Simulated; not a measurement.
## HBBe, singlet: bend scan

Starting geometry (PBE0/def2-TZVP stationary point for this spin, not checked as a minimum):

```xyz
3

B     0.0000   -0.1681    0.7842
Be    0.0000    0.1135   -1.1114
H     0.0000    0.7885    1.5268
```

From there the angle named below is changed in its plane at fixed bond lengths, both arms turning rigidly about the middle atom; atoms are numbered as listed. Energies are in kJ/mol, counted from the starting geometry at the same level.

Basis 6-31G. Correlated methods freeze the noble-gas cores. Prefix R: restricted or restricted open-shell reference. Active spaces: valence = (6e, 9o) chosen from the atoms' valence shells.

Runs in a small pair space aren't shown, since their orbitals change along the scan. A value is left out where its run failed or describes another state than the reference as far as symmetry and spin tell, or, spin-broken singlets apart, can't be checked.

Full CI is exact within this basis and frozen core; it isn't the basis-set limit.

| angle Be2-B1-H3 (°) | full CI | unpaired electrons (full CI) | error RHF | error BCCD(T) | error RCCSDT | error RCCSDT(Q) | error RCCSDTQ | error NEVPT2 (valence space) |
| --- | --- | --- | --- | --- | --- | --- | --- | --- |
| 72.2 | 51.0 | 0.66 | 8.3 | 1.2 | 0.2 | -0.1 | 0.0 | -0.3 |
| 91.8 | 22.0 | 0.74 | 1.8 | 0.6 | -0.1 | -0.1 | 0.0 | -0.2 |
| 104.1 | 8.5 | 0.82 | 0.4 | 0.3 | -0.1 | 0.0 | 0.0 | -0.1 |
| 119.4 | 0.0 | 0.95 | 0.0 | 0.0 | 0.0 | 0.0 | 0.0 | 0.0 |
| 120.7 | -0.3 | 0.96 | 0.0 | 0.0 | 0.0 | 0.0 | 0.0 | 0.0 |
| 139.7 | 4.5 | 1.19 | 0.5 | -0.4 | 0.1* | 0.0* | 0.0* | 0.7 |
| 160.8 | 23.5 | 1.64 | 6.8 | -2.0* | 0.0* | -0.1* | 0.0* | 0.6 |
| 180.0 | 35.5 | 2.02 | – | – | – | – | – | -1.0 |

An asterisk marks runs whose energy the program itself flagged as in doubt.

Unpaired electrons are Σ n²(2−n)² over natural occupations. Errors are those of relative energies. In total energy the starting point itself misses full CI by: RHF 346.1, BCCD(T) 4.3, RCCSDT 1.4, RCCSDT(Q) 0.2, RCCSDTQ 0.0, NEVPT2 (valence space) 14.1 kJ/mol.

Spread of the error over the points with a reference, to 180.0 ° (largest less smallest): RCCSDTQ 0.0 (7 of 8 points), RCCSDT(Q) 0.1 (7 of 8 points), RCCSDT 0.2 (7 of 8 points), NEVPT2 (valence space) 1.7, BCCD(T) 3.3 (7 of 8 points), RHF 8.3 (7 of 8 points) kJ/mol.

Timing: 192 timed runs behind this (inputs of 3 atoms) took 0.15 to 28 s of wall time each (median 1.3 s), on one thread of Arm Neoverse V1. For example: BCCD(T)/6-31G (8 runs), 0.3 to 0.63 s each; CCSD(T)/6-31G (16 runs), 0.3 to 1.5 s each; PBE0/6-31G (16 runs), 0.27 to 1.5 s each; CCSDT(Q)/6-31G (16 runs), 0.54 to 4.1 s each; PBE/6-31G (8 runs), 2.1 to 3.7 s each; CCSDTQ/6-31G (16 runs), 2.6 to 28 s each. Launch command: `dft run in.yaml --threads 1 --pin off --events-out ev --progress --plain --max-ram 2393MiB`. Each time covers all that its run computed. The hosts were shared, so the times are rough. The program was a development build.
